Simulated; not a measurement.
# A barrier at the coupled-cluster level

Start structure (CH₆NO, doublet), relaxed at PBE0-D4/def2-TZVP:

```xyz
9
angstrom
H -0.1249 0.5707 -1.1727
N 0.7211 1.1308 -1.1348
O -1.4276 -0.7317 0.2262
C -0.4557 -0.9271 1.1522
H 0.4437 2.0999 -1.2313
H 1.2745 0.8993 -1.9505
H 0.3094 -0.1361 1.0840
H -0.8294 -1.0625 2.1756
H 0.0889 -1.8433 0.8511
```

The step: CH₃O ([CH3][O]) + NH₃ → CH₄O ([CH3][OH]) + NH₂; bonds formed: H1–O3; bonds broken: H1–N2. Basis: def2-TZVPP and def2-QZVPP; cores frozen in the correlated methods; orbitals are unrestricted. Extrapolation: Hartree–Fock as exp(−7.88 √X), correlation as X^−2.97. Energies below are by CCSD(T) at an estimated basis limit (MP2 extrapolated from triple and quadruple zeta, plus CCSD(T) − MP2 in triple zeta).

(1) What are the electronic barrier and the energy of the step, from the start structure to the end structure? (Judge from chemistry; the value comes from the calculation.)

T1 diagnostic: at most 0.024. ⟨S²⟩ of the unrestricted Hartree–Fock references: 0.76 to 0.79 (a pure state has 0.75).

Results:

(1) The calculation gives: Barrier 14.10 kcal/mol; step energy -0.24 kcal/mol (downhill); reverse barrier, their difference, 14.34 kcal/mol. Barrier and step energy count from the start structure, the reverse barrier from the end structure.

The saddle point: One imaginary mode of 1611i cm⁻¹.
```
 pair  start (Å)  saddle (Å)  end (Å)
H1–O3       2.31        1.17     0.97
H1–N2       1.02        1.23     1.97
```

Zero-point energy (harmonic, PBE0-D4): ZPE is 45.32 kcal/mol at the start and 43.85 kcal/mol at the saddle, so the barrier goes from 14.10 to 12.63 kcal/mol.

Labels in which every atom is bracketed show which atoms are joined, not bond orders.

For scale, one of the runs: CCSD(T)/def2-TZVPP, 177 basis functions (an equivalent command: `dft run in.yaml --threads 4`). Hardware: 4 CPU threads, shared host. Wall time 110 s; peak host memory 4.4 GiB.
